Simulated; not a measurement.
Breaking the O1–H2 bond in OH (multiplicity 2 held). Energies count from the point at 0.977 Å.


Signs of static correlation in cc-pVDZ, with CASSCF(7,5), from runs.

```csv
R (Å),T1 of restricted CCSD,⟨S²⟩ of UHF,largest double amplitude of restricted CCSD,weight of the CASSCF reference in MRCISD,CASSCF natural occupations
0.781,0.009,0.753,0.051,0.968,2.00 2.00 1.99 1.00 0.01
0.879,0.010,0.754,0.052,0.967,2.00 2.00 1.98 1.00 0.02
0.977,0.011,0.755,0.053,0.967,2.00 2.00 1.98 1.00 0.02
1.074,0.012,0.757,0.055,0.966,2.00 2.00 1.96 1.00 0.04
1.172,0.014,0.766,0.073,0.966,2.00 2.00 1.95 1.00 0.05
1.319,0.019,0.900,___,0.966,2.00 2.00 1.91 1.00 0.09
1.465,0.026,___,0.182,0.967,2.00 2.00 1.85 1.00 0.15
1.709,0.047,1.530,0.288,0.968,2.00 2.00 1.69 1.00 0.31
1.954,0.093,1.656,0.374,0.970,2.00 2.00 1.51 1.00 0.49
2.247,0.203,1.716,0.320,0.970,2.00 2.00 1.32 1.00 0.68
2.637,0.313,1.744,0.122,0.971,2.00 2.00 1.16 1.00 0.84
3.126,0.363,1.752,0.053,0.971,2.00 2.00 1.07 1.00 0.93
3.907,0.150,1.754,0.789,0.971,2.00 2.00 1.02 1.00 0.98
```

**Question.** What belongs in the gaps?

**Answer.** 
- 1.319, largest double amplitude of restricted CCSD: 0.123
- 1.465, ⟨S²⟩ of UHF: 1.225

Doubts at one or more of the structures used: a restricted determinant that unrestricted orbitals would lower (RO-CCSD(T)/cc-pVDZ); other coupled-cluster roots lie near (RO-CCSD(T)/cc-pVDZ); T1 above 0.05 (RO-CCSD(T)/cc-pVDZ, U-CCSD(T)/cc-pVDZ); a spin-contaminated determinant (U-CCSD(T)/cc-pVDZ).
